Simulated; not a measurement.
C5H12O can be A, `CCC(C)CO`, or B, `CCC(C)(C)O`.

Gas-phase electronic energies from the program, PBE0-D4/def2-TZVP geometries. CBS: MP2 limit from def2 TZ/QZ plus the TZ coupled-cluster correction, frozen cores. DFT in def2-TZVPP. B3LYP here is the variant with VWN-RPA as its local correlation; programs differ in this. Each species was taken in one conformer, which may not be the lowest.

Which is lower in electronic energy at CCSD(T)/CBS, and by how much? (Best estimate.)

The calculation gave: B, by 5.8 kcal/mol.

Give E(B) − E(A) in kcal/mol with B2PLYP, MP2/def2-TZVPP, PBE-D4, HF/def2-TZVPP, B3LYP-D4, PBE0-D4, B3LYP. (Estimate.)

Computed: B2PLYP -4.9, MP2/def2-TZVPP -5.9, PBE-D4 -4.9, HF/def2-TZVPP -4.0, B3LYP-D4 -5.1, PBE0-D4 -4.9, B3LYP -4.2. None reverses the order clearly.

Largest T1 diagnostic: 0.009.

The D4 term adds −0.9 kcal/mol with B3LYP and −0.4 kcal/mol with PBE0; it sums over pairs of atoms, weighted by their polarisabilities, and B3LYP, whose exchange is more repulsive, gets the larger term. In def2-TZVPP, CCSD(T) changes the Hartree–Fock value by −1.6 kcal/mol (the triples alone add −0.3 kcal/mol) and MP2 changes it by −2.0 kcal/mol.

Wall-clock times of runs on species here (18 atoms): PBE0-D4/def2-TZVPP single point (2 runs), 1.9 to 3.4 s each; PBE0-D4/def2-TZVP relaxation (2 runs), 8.5 to 17 s each. They ran on one NVIDIA H100 GPU, with 2 threads of AMD EPYC 7R13. The hosts and some GPUs were shared, so the times are rough. The program was a development build.
